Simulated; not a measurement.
Reactions of C2H4F2O, SMILES `FCOCF`.

Program: an electronic-structure code. Geometries: PBE0-D4/def2-TZVP. ΔE: electronic, gas phase. CCSD(T)/CBS is the MP2 limit (def2-TZVPP, def2-QZVPP) plus CCSD(T) − MP2 in def2-TZVPP, frozen cores. This one scheme is used for every species. No spin–orbit coupling; open shells (•) take unrestricted orbitals. Each species was taken in one conformer, which may not be the lowest.

Q: Order these by ΔE at CCSD(T)/CBS, lowest first. (Best estimate.)
A. `FCOCF` + H₂ → `COCF` + H–F
B. `FCOCF` + NH₃ → `NCOCF` + H–F
C. `FCOCF` → `COC(F)F`
D. `FCOCF` → `CC(O)(F)F`
E. `FCOCF` → `[CH2]F`• + `[O]CF`•

A: D (-103.9 kJ/mol), A (-75.6 kJ/mol), C (-21.4 kJ/mol), B (-11.4 kJ/mol), E (+412.9 kJ/mol).

Largest T1 diagnostic: 0.021, for `[O]CF`•.

Wall-clock times of runs on species here: PBE0-D4/def2-TZVP vibrational analysis (9 runs), 0.15 s to 2.6 min each. They ran on 2 to 4 threads of AMD EPYC 7R13 or Arm Neoverse V1 (where recorded), plus one NVIDIA H100 GPU for one of the runs. Some shared hosts and GPUs; development build.
